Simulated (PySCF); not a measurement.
spiropentane, C5H8, SMILES C1CC12CC2, point group D2d.

Level: PBE0/pcSseg-1 in PySCF (density fitting, grid level 2); geometry and Hessian at that level, cubic constants and property derivatives from steps of ±0.6 along each species' dimensionless normal coordinates, second-order vibrational perturbation theory. The parent has the commonest isotopes.

Equilibrium geometry (Å):

```csv
atom,x,y,z
C1,-1.2314,-0.8072,-0.1141
C2,-1.2378,0.5355,0.5967
C3,-0.0013,0.0005,-0.0052
C4,1.4012,-0.2095,0.4027
C5,1.0628,0.4820,-0.9070
H6,-1.3194,-1.7043,0.4970
H7,-1.7266,-0.8701,-1.0820
H8,-1.3297,0.5334,1.6818
H9,-1.7378,1.3675,0.1030
H10,1.8044,0.4018,1.2088
H11,1.8108,-1.2173,0.3523
H12,1.2468,-0.0647,-1.8307
H13,1.2405,1.5543,-0.9741
```

Species: parent. Output of the displacement run:

```
mode    cm-1    km/mol   phi_rrr   E(+)/cm-1  E(-)/cm-1
  1    293.49     0.00       0.2      53.46      53.45
  2    309.42     0.28      -2.8      56.28      56.47
  3    310.68     0.28       2.6      56.63      56.45
  4    624.05     0.00     -21.9     111.56     113.10
  5    791.67     0.60      -0.6     144.21     144.23
  6    792.74     0.60      -0.2     144.36     144.35
  7    831.34     0.00      -1.8     150.46     150.13
  8    906.47     5.85      -0.7     163.40     163.31
  9    906.97     5.83      -0.1     163.42     163.45
 10    939.08    28.31       0.0     169.26     169.26
 11   1016.95    15.10      -2.6     183.50     183.69
 12   1020.19     0.01      -0.9     183.87     183.93
 13   1063.61     0.01      -8.0     191.61     192.02
 14   1074.63     2.24       2.4     194.25     194.09
 15   1075.65     2.26       3.0     194.36     194.31
 16   1107.03     0.00     199.2     206.65     192.31
 17   1168.57     0.00      -0.1     210.22     210.80
 18   1178.47     0.00      -0.3     212.26     212.31
 19   1189.09     2.46       0.7     213.99     214.03
 20   1189.31     2.45      -0.0     214.06     214.03
 21   1427.65     0.38      -0.5     257.04     257.07
 22   1443.38     2.93       1.0     260.07     259.99
 23   1444.43     2.92       0.7     260.26     260.13
 24   1485.08     0.00     -42.8     265.87     268.95
 25   1614.96     0.83       0.5     290.92     290.88
 26   3124.96    14.61      24.7     564.46     562.67
 27   3125.03    14.62     -75.8     560.84     566.32
 28   3127.54    23.64     158.0     569.32     557.93
 29   3127.92     0.15     672.2     587.94     539.39
 30   3206.02     0.00      -0.0     577.79     577.80
 31   3206.99     0.00       2.1     578.17     577.77
 32   3218.73    13.01       2.8     580.96     580.75
 33   3218.74    12.99       2.4     580.97     580.73
```

For the shielding of C2 (σe = 175.72 ppm):

| mode | ω (cm⁻¹) | Σr φrrs (cm⁻¹) | ∂σ/∂q | ∂²σ/∂q² |
| --- | --- | --- | --- | --- |
| 1 | 293 | 8 | -0.004 | -1.069 |
| 2 | 309 | -26 | -0.107 | -0.931 |
| 3 | 311 | 8 | 0.038 | -1.440 |
| 4 | 624 | -197 | -0.030 | -0.469 |
| 5 | 792 | -1 | -0.357 | -0.142 |
| 6 | 793 | -2 | -0.013 | -2.472 |
| 7 | 831 | -22 | 0.001 | -0.781 |
| 8 | 906 | -11 | 1.817 | -0.026 |
| 9 | 907 | 0 | 0.016 | -0.375 |
| 10 | 939 | 4 | -0.488 | -0.695 |
| 11 | 1017 | -18 | -0.795 | -0.328 |
| 12 | 1020 | -10 | 0.024 | -0.339 |
| 13 | 1064 | 490 | 1.474 | -0.292 |
| 14 | 1075 | 12 | 0.033 | -0.174 |
| 15 | 1076 | 15 | 0.314 | -0.132 |
| 16 | 1107 | 913 | 0.824 | -0.235 |
| 17 | 1169 | 2 | -0.002 | -0.355 |
| 18 | 1178 | -2 | -0.012 | -0.185 |
| 19 | 1189 | 7 | 1.610 | 0.005 |
| 20 | 1189 | -3 | -0.728 | -0.132 |
| 21 | 1428 | 4 | -1.673 | -0.190 |
| 22 | 1443 | -1 | 0.030 | -0.109 |
| 23 | 1444 | -8 | 1.922 | -0.228 |
| 24 | 1485 | -98 | -0.230 | -0.170 |
| 25 | 1615 | 3 | 3.386 | -0.538 |
| 26 | 3125 | 1 | -0.694 | -0.074 |
| 27 | 3125 | -7 | -7.658 | -1.020 |
| 28 | 3128 | 88 | -4.266 | -0.467 |
| 29 | 3128 | 1127 | 6.802 | -0.571 |
| 30 | 3206 | -4 | -0.009 | -0.705 |
| 31 | 3207 | 7 | 0.011 | -0.679 |
| 32 | 3219 | 3 | 0.045 | -1.250 |
| 33 | 3219 | 2 | -0.223 | -0.111 |

Q: Work out the zero-point average of this shielding.

A: With ⟨qs⟩ = −Σr φrrs/(4ωs) and ⟨qs²⟩ = 1/2: the mean displacements are -0.007, 0.021, -0.006, 0.079, 0.000, 0.001, 0.007, 0.003, 0.000, -0.001, 0.004, 0.002, -0.115, -0.003, -0.003, -0.206, -0.001, 0.000, -0.002, 0.001, -0.001, 0.000, 0.001, 0.016, 0.000, 0.000, 0.001, -0.007, -0.090, 0.000, -0.001, 0.000, 0.000. The anharmonic term Σ (∂σ/∂q)⟨q⟩ is -0.94 ppm, the harmonic term ¼ Σ ∂²σ/∂q² is -4.17 ppm, so ⟨σ⟩ = 170.61 ppm.

Cost: of two timed runs behind this (inputs of 13 atoms), the shorter needed 11 min of wall time and the longer 31 min, on one thread of Arm Neoverse V2. The hosts were shared, so the times are rough.
